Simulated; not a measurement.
Trisilane. The species carries charge 0 and has multiplicity 1.

Cartesian coordinates in Å:
```
Si -1.873 0.176 0.518
Si 0.096 -0.974 0.002
Si 1.803 0.537 -0.520
H -2.975 -0.765 0.855
H -2.292 1.005 -0.644
H -1.641 1.075 1.681
H -0.142 -1.879 -1.157
H 0.507 -1.810 1.166
H 2.051 1.437 0.639
H 1.399 1.369 -1.686
H 3.068 -0.171 -0.854
```

(1) What are the harmonic wavenumbers in cm⁻¹ at PBE0-D4/def2-TZVP (finite differences of forces, unscaled)? (Estimate.)

(2) Is this a minimum?

(3) Give the ideal-gas thermochemistry at 298.15 K and 1 bar (rigid rotor, harmonic oscillator; point group C2v, symmetry number 2).

(4) And at 400, 500, 600, 800 and 1000 K?

(5) Rotational constants (cm⁻¹)?

Results:

(1) The program gave: 86, 93, 102, 309, 390, 410, 426, 463, 562, 589, 702, 706, 867, 880, 918, 936, 937, 941, 944, 2199, 2208, 2212, 2216, 2223, 2224, 2226, 2229.

(2) Yes, all 27 modes are real.

(3) Zero-point energy 173.4 kJ/mol; H(298) − E = 195.8 kJ/mol; entropy 347.5 J/(mol·K), of which translation 165.3, rotation 106.0, vibration 76.2; G(298) − E = 92.2 kJ/mol. Modes under 100 cm⁻¹ are hindered rotations or soft bends, so the harmonic entropy is rough.

(4) 
```json
{"T (K)": "400", "H − E (kJ/mol)": "209.1", "S (J/mol/K)": "385.7", "G − E (kJ/mol)": "54.8"}
{"T (K)": "500", "H − E (kJ/mol)": "224.1", "S (J/mol/K)": "419.2", "G − E (kJ/mol)": "14.5"}
{"T (K)": "600", "H − E (kJ/mol)": "240.7", "S (J/mol/K)": "449.4", "G − E (kJ/mol)": "-28.9"}
{"T (K)": "800", "H − E (kJ/mol)": "277.6", "S (J/mol/K)": "502.3", "G − E (kJ/mol)": "-124.2"}
{"T (K)": "1000", "H − E (kJ/mol)": "318.2", "S (J/mol/K)": "547.5", "G − E (kJ/mol)": "-229.3"}
```

(5) 0.302, 0.06727, 0.05838.

Wall-clock times of runs on this molecule (11 atoms): PBE0-D4/def2-TZVP relaxation, 7.5 s; PBE0-D4/def2-TZVP vibrational analysis, 52 s. They ran on 4 threads of Intel Xeon 6975P-C. The hosts were shared, so the times are rough. The program was a development build.
